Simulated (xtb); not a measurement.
# One shape, several levels: CCl3 (SMILES Cl[C](Cl)Cl)

Aim: a comparison of 3 runs (GFN0-xTB, GFN1-xTB, GFN2-xTB) of CCl3. 

Program for the calculation: xtb 6.7.1.

5 further runs of the same task are left out: 1 that didn't finish, 4 set aside as unsound or not needed.

**1. Starting point**

CCl3: 4 atoms, total charge 0, spin state doublet. As SMILES, `Cl[C](Cl)Cl`. The shape is that of a GFN2-xTB optimisation.

Bond lengths: Cl1–C2 1.710 Å, C2–Cl3 1.710 Å, C2–Cl4 1.710 Å. Angles: Cl1–C2–Cl3 116.2°, Cl1–C2–Cl4 116.3°, Cl3–C2–Cl4 116.1°.

**2. Energy and gradient at GFN0-xTB (run 1)**

struc.xyz reads:

```xyz
4
start
Cl     0.90433000    -0.61000000     1.27627000
C      0.12708000    -0.13662000    -0.17157000
Cl    -1.46898000    -0.70913000    -0.39206000
Cl     0.43757000     1.45575000    -0.71263000
```

Command:

```bash
$ xtb --grad --gfn 0 --uhf 1 -- struc.xyz > out.txt
```

The log of the run:

```text
* xtb version 6.7.1
[...]
          :  # basis functions                  34          :
[...]
          :  # electrons                        25          :
[...]
 Zeroth order Hamiltonian       ...        0 min,  0.000 sec ( 19.939%)
[...]
         ::                     SUMMARY                     ::
         :::::::::::::::::::::::::::::::::::::::::::::::::::::
         :: total energy             -14.898450975705 Eh    ::
         :: gradient norm              0.003439816891 Eh/a0 ::
         :: HOMO-LUMO gap              2.651001949296 eV    ::
         ::.................................................::
         :: H0 energy                -14.910870280428 Eh    ::
         :: repulsion energy           0.021715274274 Eh    ::
         :: electrostat energy        -0.008037167176 Eh    ::
         :: -> Gsolv                   0.000000000000 Eh    ::
         ::    -> Gsasa                0.000000000000 Eh    ::
         ::    -> Gshift               0.000000000000 Eh    ::
         :: dispersion energy         -0.001258802374 Eh    ::
         :: short-range corr.          0.000000000000 Eh    ::
         :: add. restraining           0.000000000000 Eh    ::
         :: total charge              -0.000000000000 e     ::
         :::::::::::::::::::::::::::::::::::::::::::::::::::::
[...]
        13        1.0000           -0.3325363              -9.0488 (HOMO)
        14                         -0.2351138              -6.3978 (LUMO)
[...]
     #   Z          covCN         q      C6AA      α(0)
     1  17          1.175    -0.086    99.878    15.277
     2   6          2.674     0.257    23.970     7.986
     3  17          1.177    -0.085    99.867    15.277
     4  17          1.175    -0.086    99.877    15.277
[...]
     #   Z sym  total        # sym  WBO       # sym  WBO       # sym  WBO
 ---------------------------------------------------------------------------
     1  17      1.309 --     2      1.127
     2   6      3.379 --     1      1.127     3      1.126     4      1.126
     3  17      1.309 --     2      1.126
     4  17      1.309 --     2      1.126
 ---------------------------------------------------------------------------
[...]
          | TOTAL ENERGY              -14.898450975705 Eh   |
          | GRADIENT NORM               0.003439816891 Eh/α |
          | HOMO-LUMO GAP               2.651001949296 eV   |
           -------------------------------------------------
[...]
```

Standard error:

```text
normal termination of xtb
```

Run time: 0.023 s. Hardware: 1 thread of Arm Neoverse V2, shared host.

**3. Energy and forces at GFN1-xTB (run 2)**

xtb.inp reads:

```
$chrg 0
$spin 1
$end
```

coord reads:

```
$coord
      1.708936026283     -1.152732936022      2.411800761076  cl
      0.240146395917     -0.258174383146     -0.324220311202  c
     -2.775969882553     -1.340061486756     -0.740886024421  cl
      0.826887460352      2.750968805924     -1.346675528192  cl
$end
```

Command:

```bash
$ xtb coord --json --grad --input xtb.inp --gfn 1 > coord.out
```

The log of the run:

```text
* xtb version 6.7.1
[...]
          :  # basis functions                  34          :
[...]
          :  # electrons                        25          :
[...]
          :  Hamiltonian                  GFN1-xTB          :
[...]
          :  net charge                          0          :
          :  unpaired electrons                  1          :
[...]
   *** convergence criteria satisfied after 8 iterations ***
[...]
         ::                     SUMMARY                     ::
         :::::::::::::::::::::::::::::::::::::::::::::::::::::
         :: total energy             -14.796701492405 Eh    ::
         :: gradient norm              0.007098416047 Eh/a0 ::
         :: HOMO-LUMO gap              3.527784347259 eV    ::
         ::.................................................::
         :: SCC energy               -14.823773620793 Eh    ::
         :: -> electrostatic           0.005151536452 Eh    ::
         :: repulsion energy           0.028811139540 Eh    ::
         :: dispersion energy         -0.001739011152 Eh    ::
         :: halogen bond corr.         0.000000000000 Eh    ::
         :: add. restraining           0.000000000000 Eh    ::
         :: total charge              -0.000000000000 e     ::
         :::::::::::::::::::::::::::::::::::::::::::::::::::::
[...]
        13        1.0000           -0.3584032              -9.7526 (HOMO)
        14                         -0.2287595              -6.2249 (LUMO)
[...]
     #   Z sym  total        # sym  WBO       # sym  WBO       # sym  WBO
 ---------------------------------------------------------------------------
     1  17      1.262 --     2      1.136
     2   6      3.409 --     3      1.136     1      1.136     4      1.136
     3  17      1.262 --     2      1.136
     4  17      1.262 --     2      1.136
 ---------------------------------------------------------------------------
[...]
          | TOTAL ENERGY              -14.796701492405 Eh   |
          | GRADIENT NORM               0.007098416047 Eh/α |
          | HOMO-LUMO GAP               3.527784347259 eV   |
           -------------------------------------------------
[...]
```

Standard error:

```text
normal termination of xtb
```

It took 0.022 s on 1 thread of Arm Neoverse V2, shared host.

**4. Energy and gradient at GFN2-xTB (run 3)**

start.xyz reads:

```xyz
4

Cl     0.904330    -0.610000     1.276270
C      0.127080    -0.136620    -0.171570
Cl    -1.468980    -0.709130    -0.392060
Cl     0.437570     1.455750    -0.712630
```

Command:

```bash
$ xtb start.xyz --json --grad --gfn 2 --uhf 1 > start.out 2> xtb.err
```

The log of the run:

```text
* xtb version 6.7.1
[...]
          :  # basis functions                  34          :
[...]
          :  # electrons                        25          :
[...]
          :  Hamiltonian                  GFN2-xTB          :
[...]
          :  net charge                          0          :
          :  unpaired electrons                  1          :
[...]
   *** convergence criteria satisfied after 9 iterations ***
[...]
         ::                     SUMMARY                     ::
         :::::::::::::::::::::::::::::::::::::::::::::::::::::
         :: total energy             -15.721118958762 Eh    ::
         :: gradient norm              0.000568444573 Eh/a0 ::
         :: HOMO-LUMO gap              3.759082425620 eV    ::
         ::.................................................::
         :: SCC energy               -15.740820133327 Eh    ::
         :: -> isotropic ES            0.004125427351 Eh    ::
         :: -> anisotropic ES          0.000699661475 Eh    ::
         :: -> anisotropic XC          0.000609472709 Eh    ::
         :: -> dispersion             -0.003528110695 Eh    ::
         :: repulsion energy           0.019701174565 Eh    ::
         :: add. restraining           0.000000000000 Eh    ::
         :: total charge               0.000000000000 e     ::
         :::::::::::::::::::::::::::::::::::::::::::::::::::::
[...]
        13        1.0000           -0.3635811              -9.8935 (HOMO)
        14                         -0.2254374              -6.1345 (LUMO)
[...]
     #   Z          covCN         q      C6AA      α(0)
     1  17          1.175    -0.047   100.661    15.350
     2   6          2.674     0.142    24.894     8.164
     3  17          1.177    -0.047   100.663    15.350
     4  17          1.175    -0.047   100.663    15.350
[...]
     #   Z sym  total        # sym  WBO       # sym  WBO       # sym  WBO
 ---------------------------------------------------------------------------
     1  17      1.290 --     2      1.127
     2   6      3.382 --     3      1.127     1      1.127     4      1.127
     3  17      1.290 --     2      1.127
     4  17      1.290 --     2      1.127
 ---------------------------------------------------------------------------
[...]
molecular dipole:
                 x           y           z       tot (Debye)
 q only:        0.045      -0.049      -0.061
   full:       -0.049       0.055       0.069       0.257
molecular quadrupole (traceless):
[...]
          | TOTAL ENERGY              -15.721118958762 Eh   |
          | GRADIENT NORM               0.000568444573 Eh/α |
          | HOMO-LUMO GAP               3.759082425620 eV   |
           -------------------------------------------------
[...]
```

Standard error:

```text
normal termination of xtb
```

It took 0.027 s on 1 thread of Arm Neoverse V2, shared host.

**5. The series**

```csv
run,level,energy (Eh),dipole moment (D),HOMO energy (eV),LUMO energy (eV),wall time
1,GFN0-xTB,-14.898451,0.01,-9.05,-6.40,0.023 s
2,GFN1-xTB,-14.796701,0.12,-9.75,-6.22,0.022 s
3,GFN2-xTB,-15.721119,0.26,-9.89,-6.13,0.027 s
```

**6. Results**

```
                             quantity         value
                  run 3: total energy  -15.72112 Eh
                 run 3: dipole moment        0.26 D
   run 3: HOMO energy (partly filled)      -9.89 eV
                   run 3: LUMO energy      -6.13 eV
             run 3: dispersion energy  -9.26 kJ/mol
      run 3: largest force on an atom    0.020 eV/Å
run 3: mean polarisability (D4 model)    54.2 bohr³
```

What this shows: The dipole moment (its size) runs from 0.01 D (GFN0-xTB) to 0.26 D (GFN2-xTB). The two dipoles point in opposite directions. Force-field and semi-empirical energies have zeros of their own, so their totals don't compare. All runs together took 0.072 s, the longest 0.027 s.
